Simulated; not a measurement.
Two isomers of C4H7F: A = `CC(C)=CF`, B = `FCC1CC1`.

Isolated molecules relaxed with PBE0-D4/def2-TZVP; ΔE leaves out vibrations. CBS: MP2 limit from def2 TZ/QZ plus the TZ coupled-cluster correction, frozen cores. Functionals use def2-TZVPP. B3LYP here is the variant with VWN-RPA as its local correlation; programs differ in this. One conformer a species, not always the lowest.

A:

Z-matrix (Å, degrees):
```
C
C 1 1.492
H 1 1.095 2 110.5
H 1 1.089 2 112.0 3 -121.0
H 1 1.095 2 110.5 3 117.9
C 2 1.494 1 117.7 3 -59.0
C 2 1.323 1 122.7 3 121.0
H 6 1.091 2 112.0 1 180.0
H 6 1.095 2 110.8 1 -59.2
H 6 1.095 2 110.8 1 59.2
F 7 1.344 2 122.6 1 0.0
H 7 1.084 2 125.2 1 -180.0
```

B:

```xyz
12

F    -1.585   -1.284   -1.308
C    -0.657   -0.255   -1.252
C     0.289   -0.451   -0.120
C    -0.126   -0.046    1.260
C     0.892    0.763    0.521
H    -0.136   -0.239   -2.215
H    -1.210    0.683   -1.133
H     0.925   -1.326   -0.204
H    -1.118    0.372    1.379
H     0.206   -0.657    2.089
H     0.593    1.734    0.145
H     1.926    0.707    0.837
```

Question: Which is lower in electronic energy at CCSD(T)/CBS, and by how much? (An estimate is asked.)

Answer: The calculation gave: A, by 9.6 kcal/mol.

Question: Give E(B) − E(A) in kcal/mol with CCSD/def2-TZVPP, B2PLYP, PBE0-D4, HF/def2-TZVPP, PBE-D4, B3LYP-D4, r2SCAN-D4. (An estimate is asked.)

Answer: the program gave: CCSD/def2-TZVPP 8.9, B2PLYP 10.5, PBE0-D4 7.5, HF/def2-TZVPP 10.1, PBE-D4 9.5, B3LYP-D4 11.9, r2SCAN-D4 9.4. None reverses the order clearly.

Largest T1 diagnostic: 0.011.

From PBE to PBE0 (25 % exact exchange), in def2-TZVPP and without D4, E(B) − E(A) moves by −2.1 kcal/mol.

Wall times of runs on species here (12 atoms): PBE-D4/def2-TZVPP single point (2 runs), 1.6 to 2.5 s each; PBE0-D4/def2-TZVPP single point (2 runs), 1.8 to 2.6 s each; B3LYP-D4/def2-TZVPP single point (2 runs), 2.7 to 4.1 s each; PBE0-D4/def2-TZVP relaxation (2 runs), 13 to 20 s each; CCSD(T)/def2-TZVPP single point (2 runs), 84 s to 2.9 min each; PBE0-D4/def2-TZVP vibrational analysis, 2.2 min. They ran on 4 threads of Arm Neoverse V1 or Intel Xeon Platinum 8488C (where recorded). Some hosts were shared with other jobs. The program was a development build.
